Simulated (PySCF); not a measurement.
Gas-phase reaction: 2 Si2H6 + 3 C4H8 (1-butene) ⇌ 4 CH3SiH3 + 4 C2H3 (vinyl)

Energies from PySCF, thermal terms from the rigid-rotor harmonic-oscillator model, ideal gas at 1 bar. † marks an energy on the PBE0/def2-TZVP geometry and frequencies; other levels use their own. Open shells (unrestricted): C2H3 (vinyl) (multiplicity 2); the rest are closed-shell singlets.

ωB97M-V/def2-TZVP† gives ΔH°(298 K) = 928 kJ.

Q: What do BLYP/def2-TZVP†, PBE/def2-SVP, LDA/def2-TZVP† give?

A: BLYP/def2-TZVP†: 811 kJ; PBE/def2-SVP: 977 kJ; LDA/def2-TZVP†: 1117 kJ. For scale, ΔH°(298 K) is 928 kJ at this level, 952 kJ at ωB97X-V/def2-TZVP†, and runs from 811 to 1117 kJ over the 13 levels computed.
